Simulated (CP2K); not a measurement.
# CH3NO (formaldoxime): HF/STO-3G

What is the energy change on altering one bond length of CH3NO (formaldoxime) at HF/STO-3G? 

The results are computed with CP2K 2026.2.

5 further runs of the same task are left out: 3 that didn't finish, 2 set aside as unsound or not needed.

**1. The molecule**

CH3NO has 6 atoms, charge 0, and is taken as a singlet. SMILES: `C=NO`. Geometry: relaxed at PBE0-D4/def2-TZVP. This is one conformer, not always the lowest.

Bond lengths: C1–N2 1.263 Å, N2–O3 1.378 Å, C1–H4 1.083 Å, C1–H5 1.089 Å, O3–H6 0.961 Å. Angles: C1–N2–O3 112.0°, N2–C1–H4 116.5°, N2–C1–H5 122.7°, N2–O3–H6 103.2°, H4–C1–H5 120.7°.

**2. The energy at HF/STO-3G**

calc.inp

```
&FORCE_EVAL
 METHOD Quickstep
 &DFT
  BASIS_SET_FILE_NAME ./sto_3g.basis
  POTENTIAL_FILE_NAME POTENTIAL
  ! Quickstep
  &QS
   METHOD GAPW
   EPS_DEFAULT 1.0E-10
  &END QS
  &MGRID
   CUTOFF 280
   REL_CUTOFF 50
   NGRIDS 4
  &END MGRID
  &POISSON
   PERIODIC NONE
   POISSON_SOLVER MULTIPOLE
  &END POISSON
  ! SCF settings
  &SCF
   SCF_GUESS ATOMIC
   EPS_SCF 1.0E-07
   MAX_SCF 100
   ADDED_MOS 5
   &DIAGONALIZATION
    ALGORITHM STANDARD
   &END DIAGONALIZATION
   &MIXING
    METHOD DIRECT_P_MIXING
    ALPHA 0.4
   &END MIXING
  &END SCF
  &XC
   &XC_FUNCTIONAL NONE
   &END XC_FUNCTIONAL
   ! exact exchange
   &HF
    FRACTION 1
    &SCREENING
     EPS_SCHWARZ 1.0E-10
    &END SCREENING
    &MEMORY
     MAX_MEMORY 1050
    &END MEMORY
   &END HF
  &END XC
  &PRINT
   &MOMENTS
    PERIODIC F
    REFERENCE COM
    MAX_MOMENT 1
   &END MOMENTS
   &MO ON
    ENERGIES T
    OCCUPATION_NUMBERS T
    NDIGITS 6
    &EACH
     QS_SCF 0
    &END EACH
    ADD_LAST NUMERIC
   &END MO
   &LOWDIN ON
   &END LOWDIN
   &HIRSHFELD OFF
   &END HIRSHFELD
  &END PRINT
 &END DFT
 ! structure
 &SUBSYS
  ! vacuum box
  &CELL
   ABC 10 9.1 9.3
   PERIODIC NONE
  &END CELL
  &COORD
   C      4.425350     4.602970     3.996180
   N      5.006440     3.739510     4.711640
   O      6.158900     4.233780     5.283530
   H      3.509000     4.291190     3.510290
   H      4.810160     5.613120     3.862720
   H      6.491000     3.486880     5.789710
  &END COORD
  &KIND C
   BASIS_SET STO-3G
   POTENTIAL ALL
   LEBEDEV_GRID 194
   RADIAL_GRID 100
  &END KIND
  &KIND N
   BASIS_SET STO-3G
   POTENTIAL ALL
   LEBEDEV_GRID 194
   RADIAL_GRID 100
  &END KIND
  &KIND O
   BASIS_SET STO-3G
   POTENTIAL ALL
   LEBEDEV_GRID 194
   RADIAL_GRID 100
  &END KIND
  &KIND H
   BASIS_SET STO-3G
   POTENTIAL ALL
   LEBEDEV_GRID 194
   RADIAL_GRID 100
  &END KIND
 &END SUBSYS
&END FORCE_EVAL

&GLOBAL
 PROJECT_NAME calc
 RUN_TYPE ENERGY
 PRINT_LEVEL MEDIUM
&END GLOBAL
```

Command:

```console
OMP_NUM_THREADS=1 cp2k.psmp -i calc.inp -o calc.out
```

The program printed:

```text
CP2K| version string:                                       CP2K version 2026.2
[...]
 GLOBAL| Method name                                                        CP2K
[...]
 GLOBAL| Run type                                                         ENERGY
[...]
 DFT| Spin restricted Kohn-Sham (RKS) calculation                            RKS
 DFT| Multiplicity                                                             1
[...]
 DFT| Charge                                                                   0
[...]
 QS| Method:                                                                GAPW
[...]
 QS| Density cutoff [a.u.]:                                                140.0
[...]
 QS| Relative density cutoff [a.u.]:                                        25.0
[...]
                             - Atoms:                                          6
[...]
                             - Spherical basis functions:                     18
[...]
 Number of electrons:                                                         24
[...]
     1 P_Mix/Diag. 0.40E+00    0.6     1.18341813      -166.4282805781 -1.66E+02
[...]
    17 DIIS/Diag.  0.14E-06    0.2     0.00000007      -166.6493801255 -3.69E-13
  *** SCF run converged in    17 steps ***
[...]
  Overlap energy of the core charge distribution:               0.00000443267075
  Self energy of the core charge distribution:               -154.05386546671252
  Core Hamiltonian energy:                                    -17.98448944439828
  Hartree energy:                                              50.68944868364452
  Exchange-correlation energy:                                  0.00000000000000
  Hartree-Fock Exchange energy:                               -21.17859767492190
[...]
                     Mulliken Population Analysis
 #  Atom  Element  Kind  Atomic population                           Net charge
       1     C        1          6.035845                             -0.035845
       2     N        2          7.122805                             -0.122805
       3     O        3          8.229416                             -0.229416
       4     H        4          0.915642                              0.084358
       5     H        4          0.920576                              0.079424
       6     H        4          0.775717                              0.224283
 # Total charge                             24.000000                  0.000000
[...]
  Dipole moment [Debye]
    X=  0.9308023E-01 Y=  0.8775729E-01 Z=  0.2835387E-01  Total=      0.1310313
 ENERGY| Total FORCE_EVAL ( QS ) energy [hartree]           -166.649380125501068
[...]
```

Run time: 5.4 s. Hardware: 1 thread of Arm Neoverse V1, shared host; peak memory 0.47 GiB.

**3. The distorted shape at the same level**

gas.inp

```
&GLOBAL
  PROJECT gas
  RUN_TYPE ENERGY
  PRINT_LEVEL MEDIUM
&END GLOBAL

&FORCE_EVAL
  METHOD QUICKSTEP
  &DFT
    BASIS_SET_FILE_NAME ./sto_3g.basis
    POTENTIAL_FILE_NAME POTENTIAL
    &QS
      METHOD GAPW
      EPS_DEFAULT 1.0E-10
    &END QS
    &MGRID
      CUTOFF 280
      REL_CUTOFF 50
      NGRIDS 4
    &END MGRID
    &POISSON
      PERIODIC NONE
      POISSON_SOLVER MULTIPOLE
    &END POISSON
    ! SCF settings
    &SCF
      SCF_GUESS ATOMIC
      EPS_SCF 1.0E-07
      MAX_SCF 80
      ADDED_MOS 5
      &DIAGONALIZATION
        ALGORITHM STANDARD
      &END DIAGONALIZATION
      &MIXING
        METHOD DIRECT_P_MIXING
        ALPHA 0.4
      &END MIXING
    &END SCF
    ! exchange and correlation
    &XC
      &XC_FUNCTIONAL NONE
      &END XC_FUNCTIONAL
      ! exact exchange
      &HF
        FRACTION 1
        &SCREENING
          EPS_SCHWARZ 1.0E-10
        &END SCREENING
        &MEMORY
          MAX_MEMORY 1050
        &END MEMORY
      &END HF
    &END XC
    ! extra output
    &PRINT
      &MOMENTS
        PERIODIC F
        REFERENCE COM
        MAX_MOMENT 1
      &END MOMENTS
      &MO ON
        ENERGIES T
        OCCUPATION_NUMBERS T
        NDIGITS 6
        &EACH
          QS_SCF 0
        &END EACH
        ADD_LAST NUMERIC
      &END MO
      &LOWDIN ON
      &END LOWDIN
      &HIRSHFELD OFF
      &END HIRSHFELD
    &END PRINT
  &END DFT
  ! structure
  &SUBSYS
    ! box in angstrom
    &CELL
      ABC 10.4 9.1 9.5
      PERIODIC NONE
    &END CELL
    &COORD
      UNIT bohr
      C     -0.3463131     0.8143926    -0.5414878
      N      0.7517879    -0.8173103     0.8105357
      O      2.9296216     0.1167246     1.8912511
      H     -2.9438343    -0.0693907    -1.9188090
      H      0.3808724     2.7232994    -0.7936906
      H      3.5571997    -1.2947118     2.8477927
    &END COORD
    &TOPOLOGY
      &CENTER_COORDINATES
      &END CENTER_COORDINATES
    &END TOPOLOGY
    &KIND C
      BASIS_SET STO-3G
      POTENTIAL ALL
      LEBEDEV_GRID 194
      RADIAL_GRID 100
    &END KIND
    &KIND N
      BASIS_SET STO-3G
      POTENTIAL ALL
      LEBEDEV_GRID 194
      RADIAL_GRID 100
    &END KIND
    &KIND O
      BASIS_SET STO-3G
      POTENTIAL ALL
      LEBEDEV_GRID 194
      RADIAL_GRID 100
    &END KIND
    &KIND H
      BASIS_SET STO-3G
      POTENTIAL ALL
      LEBEDEV_GRID 194
      RADIAL_GRID 100
    &END KIND
  &END SUBSYS
&END FORCE_EVAL
```

Command:

```console
OMP_NUM_THREADS=1 cp2k.psmp gas.inp > gas.out
```

The program printed:

```text
CP2K| version string:                                       CP2K version 2026.2
[...]
 GLOBAL| Method name                                                        CP2K
[...]
 GLOBAL| Run type                                                         ENERGY
[...]
 DFT| Spin restricted Kohn-Sham (RKS) calculation                            RKS
 DFT| Multiplicity                                                             1
[...]
 DFT| Charge                                                                   0
[...]
 QS| Method:                                                                GAPW
[...]
 QS| Density cutoff [a.u.]:                                                140.0
[...]
 QS| Relative density cutoff [a.u.]:                                        25.0
[...]
                             - Atoms:                                          6
[...]
                             - Spherical basis functions:                     18
[...]
 Number of electrons:                                                         24
[...]
     1 P_Mix/Diag. 0.40E+00    0.6     1.04957363      -166.1603581801 -1.66E+02
[...]
    19 DIIS/Diag.  0.11E-06    0.2     0.00000008      -166.5275092221 -8.53E-14
  *** SCF run converged in    19 steps ***
[...]
  Overlap energy of the core charge distribution:               0.00000338278234
  Self energy of the core charge distribution:               -154.05386546671252
  Core Hamiltonian energy:                                    -18.08893440737038
  Hartree energy:                                              50.80790984672294
  Exchange-correlation energy:                                  0.00000000000000
  Hartree-Fock Exchange energy:                               -21.06229764397308
[...]
                     Mulliken Population Analysis
 #  Atom  Element  Kind  Atomic population                           Net charge
       1     C        1          5.976156                              0.023844
       2     N        2          7.144089                             -0.144089
       3     O        3          8.228411                             -0.228411
       4     H        4          0.959911                              0.040089
       5     H        4          0.917359                              0.082641
       6     H        4          0.774074                              0.225926
 # Total charge                             24.000000                  0.000000
[...]
  Dipole moment [Debye]
    X=  0.7123834E-01 Y=  0.1626152E+00 Z= -0.1467826E-01  Total=      0.1781406
 ENERGY| Total FORCE_EVAL ( QS ) energy [hartree]           -166.527509222062349
[...]
```

Run time: 5.7 s. Hardware: 1 thread of Arm Neoverse V1, shared host; peak memory 0.47 GiB.

**4. Results**

Level: HF/STO-3G.

```
                                                         quantity          value
                                        first shape: total energy  -166.64938 Eh
                                       first shape: dipole moment         0.13 D
                                         first shape: HOMO energy       -8.96 eV
                                         first shape: LUMO energy        8.12 eV
                                       first shape: HOMO–LUMO gap       17.08 eV
                                    distorted shape: total energy  -166.52751 Eh
                                   distorted shape: dipole moment         0.18 D
                                     distorted shape: HOMO energy       -8.86 eV
                                     distorted shape: LUMO energy        7.99 eV
                                   distorted shape: HOMO–LUMO gap       16.85 eV
energy change with the C1–H4 bond stretched from 1.083 to 1.625 Å       3.316 eV
```

In words: With the C1–H4 bond stretched from 1.083 to 1.625 Å the energy rises by 3.32 eV (76 kcal/mol). The first shape isn't relaxed at this level, so the change isn't measured from a minimum. The minimal basis adds a large error of its own.
